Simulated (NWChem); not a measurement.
# A workflow on the pair HF···HF

Aim: the energy (singlet H2F2, PBE0-D2/def2-SVP), then a single-point energy (singlet HF, PBE0-D2/def2-SVP), then a single-point energy (singlet HF, PBE0-D2/def2-SVP), then a single-point energy (singlet HF, PBE0-D2/def2-SVP), then a single-point energy (singlet HF, PBE0-D2/def2-SVP) of F2H2 and its partners. 

The results are computed with NWChem 7.3.0.

### Step 1. The molecule

The species is H2F2 (4 atoms), meant as a singlet with charge 0. The two molecules were placed rigidly side by side, at 1.1 times their contact distance; the pair isn't optimised.

Bond lengths: F1–H2 0.920 Å, F3–H4 0.920 Å.

### Step 2. A single-point energy at PBE0-D2/def2-SVP (run 1)

input.nw reads:

```
start input
title "F2H2"
memory total 2200 mb
geometry units au noautosym nocenter noautoz
 F     -0.73699319     0.27325440    -0.37114221
 H      0.73699319    -0.27325440     0.37114221
 F     -6.64199049    -1.32301616     0.63247244
 H     -8.06453852    -2.11689010     0.02551130
end
basis spherical bse
 * library def2-SVP
end
dft
 xc pbe0
 disp vdw 2
 grid fine
 convergence energy 1e-08
 iterations 100
 mulliken
 print low
end
task dft
```

Started as:

```
$ nwchem input.nw > input.out
```

What it wrote:

```text
[...]
 d= 0,ls=0.0,diis     1   -200.4571685773 -2.26D+02  1.96D-02  6.03D-01     0.3
[...]
 d= 0,ls=0.0,diis     7   -200.5158344634 -2.15D-10  1.75D-07  2.18D-10     1.3
         Total DFT energy =     -200.515834463381
      One electron energy =     -332.397981537895
           Coulomb energy =      127.498980597347
    Exchange-Corr. energy =      -21.521805538839
 Nuclear repulsion energy =       25.905148816679
    Dispersion correction =       -0.000176800672
[...]
      Total Density - Mulliken Population Analysis
     ---------------------------------------------
    Atom       Charge   Shell Charges
 -----------   ------   -------------------------------------------------------
    1 F    9     9.23   1.99  1.12  0.76  3.35  2.00  0.01
    2 H    1     0.77   0.65  0.03  0.09
    3 F    9     9.23   1.99  1.12  0.76  3.35  2.00  0.01
    4 H    1     0.77   0.65  0.03  0.09
[...]
```

Run time: 1.9 s. Hardware: 1 thread of Intel Xeon Platinum 8259CL at 2.50GHz (Skylake/Cascade Lake), shared host; peak memory 0.11 GiB.

### Step 3. HF: the energy at PBE0-D2/def2-SVP (run 2)

fh.nw reads:

```
START fh
TITLE "FH"
memory total 2200 mb

GEOMETRY units bohr noautosym nocenter noautoz
  F     -0.73699319     0.27325440    -0.37114221
  H      0.73699319    -0.27325440     0.37114221
END

BASIS spherical bse
  * library def2-SVP
END

DFT
  xc pbe0
  disp vdw 2
  grid fine
  convergence energy 1e-08
  iterations 100
  mulliken
  noprint "final vectors analysis"
END

TASK dft energy
```

Started as:

```
$ nwchem fh.nw > fh.out
```

What it wrote:

```text
[...]
          Wavefunction type:  closed shell.
          No. of atoms     :     2
          No. of electrons :    10
[...]
          Charge           :     0
          Spin multiplicity:     1
[...]
          AO basis - number of functions:    19
[...]
              XC Information
              --------------
                         PBE0 Method XC Functional
                     Hartree-Fock (Exact) Exchange  0.250
          PerdewBurkeErnzerhof Exchange Functional  0.750
            Perdew 1991 LDA Correlation Functional  1.000 local
           PerdewBurkeErnz. Correlation Functional  1.000 non-local
[...]
 d= 0,ls=0.0,diis     1   -100.2299155965 -1.05D+02  2.70D-02  2.94D-01     0.1
[...]
 d= 0,ls=0.0,diis     6   -100.2583662785 -7.05D-09  7.65D-07  1.11D-09     0.4
         Total DFT energy =     -100.258366278510
      One electron energy =     -150.541334450181
           Coulomb energy =       55.867533813910
    Exchange-Corr. energy =      -10.761517164221
 Nuclear repulsion energy =        5.176952304056
    Dispersion correction =       -0.000000782074
[...]
      Total Density - Mulliken Population Analysis
     ---------------------------------------------
    Atom       Charge   Shell Charges
 -----------   ------   -------------------------------------------------------
    1 F    9     9.23   1.99  1.12  0.76  3.35  2.01  0.01
    2 H    1     0.77   0.64  0.03  0.09
[...]
```

It took 0.96 s on 1 thread of Intel Xeon Platinum 8259CL at 2.50GHz (Skylake/Cascade Lake), shared host; peak memory 0.1 GiB.

### Step 4. HF: the energy at PBE0-D2/def2-SVP (run 3)

a.nw reads:

```
start a
title "FH PBE0"
memory total 2200 mb
geometry units angstrom noautosym nocenter noautoz
  F       -3.514790      -0.700110       0.334690
  H       -4.267570      -1.120210       0.013500
end
basis spherical bse
  * library def2-SVP
end
dft
  xc pbe0
  mult 1
  disp vdw 2
  grid fine
  convergence energy 1e-08
  maxiter 100
  mulliken
  noprint "final vectors analysis"
end
task dft energy
```

Started as:

```
$ nwchem a.nw > a.out
```

What it wrote:

```text
[...]
          Wavefunction type:  closed shell.
          No. of atoms     :     2
          No. of electrons :    10
[...]
          Charge           :     0
          Spin multiplicity:     1
[...]
          AO basis - number of functions:    19
[...]
              XC Information
              --------------
                         PBE0 Method XC Functional
                     Hartree-Fock (Exact) Exchange  0.250
          PerdewBurkeErnzerhof Exchange Functional  0.750
            Perdew 1991 LDA Correlation Functional  1.000 local
           PerdewBurkeErnz. Correlation Functional  1.000 non-local
[...]
 d= 0,ls=0.0,diis     1   -100.2299157943 -1.05D+02  2.70D-02  2.94D-01     0.1
[...]
 d= 0,ls=0.0,diis     6   -100.2583662773 -7.05D-09  7.65D-07  1.11D-09     0.4
         Total DFT energy =     -100.258366277252
      One electron energy =     -150.541354340843
           Coulomb energy =       55.867543003124
    Exchange-Corr. energy =      -10.761518237888
 Nuclear repulsion energy =        5.176964080425
    Dispersion correction =       -0.000000782070
[...]
      Total Density - Mulliken Population Analysis
     ---------------------------------------------
    Atom       Charge   Shell Charges
 -----------   ------   -------------------------------------------------------
    1 F    9     9.23   1.99  1.12  0.76  3.35  2.01  0.01
    2 H    1     0.77   0.64  0.03  0.09
[...]
```

Wall time 0.97 s (1 thread of Intel Xeon Platinum 8259CL at 2.50GHz (Skylake/Cascade Lake), shared host); peak memory 0.11 GiB.

### Step 5. HF among ghost functions: the energy at PBE0-D2/def2-SVP (with ghost functions) (run 4)

fh.nw reads:

```
START fh
memory stack 880 mb heap 220 mb global 1100 mb

GEOMETRY units angstrom noautosym nocenter noautoz
  F    -0.390000    0.144600   -0.196400
  H     0.390000   -0.144600    0.196400
  bqF     -3.514790    -0.700110     0.334690
  bqH     -4.267570    -1.120210     0.013500
END

BASIS spherical bse
  F library def2-SVP
  H library def2-SVP
  bqF library F def2-SVP
  bqH library H def2-SVP
END

DFT
  xc pbe0
  mult 1
  disp vdw 2
  grid fine
  convergence energy 1e-08
  maxiter 100
  mulliken
  print low
END

TASK dft energy
```

Started as:

```
$ nwchem fh.nw > fh.out
```

What it wrote:

```text
[...]
 d= 0,ls=0.0,diis     1   -100.2300693636 -1.05D+02  1.35D-02  2.94D-01     0.3
[...]
 d= 0,ls=0.0,diis     6   -100.2585120875 -7.06D-09  3.81D-07  1.10D-09     1.1
         Total DFT energy =     -100.258512087542
      One electron energy =     -150.539644988064
           Coulomb energy =       55.865417448489
    Exchange-Corr. energy =      -10.761236451925
 Nuclear repulsion energy =        5.176952686031
    Dispersion correction =       -0.000000782073
[...]
      Total Density - Mulliken Population Analysis
     ---------------------------------------------
    Atom       Charge   Shell Charges
 -----------   ------   -------------------------------------------------------
    1 F    9     9.23   1.99  1.12  0.76  3.35  2.01  0.01
    2 H    1     0.77   0.64  0.03  0.09
    3 X    0     0.00   0.00 -0.00 -0.00 -0.00  0.00 -0.00
    4 X    0     0.00   0.00  0.00 -0.00
[...]
```

Wall time 1.7 s (1 thread of Intel Xeon Platinum 8259CL at 2.50GHz (Skylake/Cascade Lake), shared host); peak memory 0.11 GiB.

### Step 6. HF among ghost functions: the energy at PBE0-D2/def2-SVP (with ghost functions) (run 5)

m1.nw reads:

```
start m1
title "FH PBE0"
memory 2200 mb
charge 0
geometry noautosym nocenter noautoz
   F    -3.514790   -0.700110    0.334690
   H    -4.267570   -1.120210    0.013500
   bqF     -0.390000     0.144600    -0.196400
   bqH      0.390000    -0.144600     0.196400
end
basis spherical bse
   F library def2-SVP
   H library def2-SVP
   bqF library F def2-SVP
   bqH library H def2-SVP
end
dft
   xc pbe0
   disp vdw 2
   grid fine
   convergence energy 1e-08
   maxiter 100
   mulliken
   noprint "final vectors analysis"
end
task dft energy
```

Started as:

```
$ nwchem m1.nw > m1.out
```

What it wrote:

```text
[...]
          Wavefunction type:  closed shell.
          No. of atoms     :     4
          No. of electrons :    10
[...]
          Charge           :     0
          Spin multiplicity:     1
[...]
          AO basis - number of functions:    38
[...]
              XC Information
              --------------
                         PBE0 Method XC Functional
                     Hartree-Fock (Exact) Exchange  0.250
          PerdewBurkeErnzerhof Exchange Functional  0.750
            Perdew 1991 LDA Correlation Functional  1.000 local
           PerdewBurkeErnz. Correlation Functional  1.000 non-local
[...]
 d= 0,ls=0.0,diis     1   -100.2300470527 -1.05D+02  1.35D-02  2.94D-01     0.3
[...]
 d= 0,ls=0.0,diis     6   -100.2584889168 -7.07D-09  3.82D-07  1.11D-09     1.2
         Total DFT energy =     -100.258488916809
      One electron energy =     -150.539911330386
           Coulomb energy =       55.865732389275
    Exchange-Corr. energy =      -10.761273274053
 Nuclear repulsion energy =        5.176964080425
    Dispersion correction =       -0.000000782070
[...]
      Total Density - Mulliken Population Analysis
     ---------------------------------------------
    Atom       Charge   Shell Charges
 -----------   ------   -------------------------------------------------------
    1 F    9     9.23   1.99  1.12  0.76  3.35  2.01  0.01
    2 H    1     0.77   0.64  0.03  0.09
    3 X    0     0.00   0.00 -0.00 -0.00 -0.00  0.00 -0.00
    4 X    0     0.00   0.00  0.00 -0.00
[...]
```

Wall time 1.8 s (1 thread of Intel Xeon Platinum 8259CL at 2.50GHz (Skylake/Cascade Lake), shared host); peak memory 0.11 GiB.

### Step 7. Outcome

| quantity | value |
| --- | --- |
| run 1, PBE0-D2/def2-SVP: total energy | -200.51583 Eh |
| run 1, PBE0-D2/def2-SVP: dispersion energy | -0.46 kJ/mol |
| HF, run 2: total energy | -100.25837 Eh |
| HF, run 2: dipole moment | 1.86 D |
| HF, run 2: dispersion energy | 0.00 kJ/mol |
| HF, run 3: total energy | -100.25837 Eh |
| HF, run 3: dipole moment | 1.86 D |
| HF, run 3: dispersion energy | 0.00 kJ/mol |
| HF among ghost functions, run 4: total energy | -100.25851 Eh |
| HF among ghost functions, run 4: dispersion energy | 0.00 kJ/mol |
| HF among ghost functions, run 5: total energy | -100.25849 Eh |
| HF among ghost functions, run 5: dipole moment | 1.86 D |
| HF among ghost functions, run 5: dispersion energy | 0.00 kJ/mol |
| interaction energy of the rigid parts HF and HF (parts in their own basis; closest atoms 3.28 Å apart) | 0.024 eV |
| interaction energy of the rigid parts HF and HF (parts in the whole basis, counterpoise; closest atoms 3.28 Å apart) | 0.032 eV |

**Reading.** The interaction energy of the rigid parts HF and HF (parts in their own basis; closest atoms 3.28 Å apart) is 0.02 eV (0.6 kcal/mol): the parts repel at this shape. Without counterpoise this holds the superposition error of the basis. The interaction energy of the rigid parts HF and HF (parts in the whole basis, counterpoise; closest atoms 3.28 Å apart) is 0.03 eV (0.7 kcal/mol): the parts repel at this shape. The basis-set superposition error is 0.7 kJ/mol.
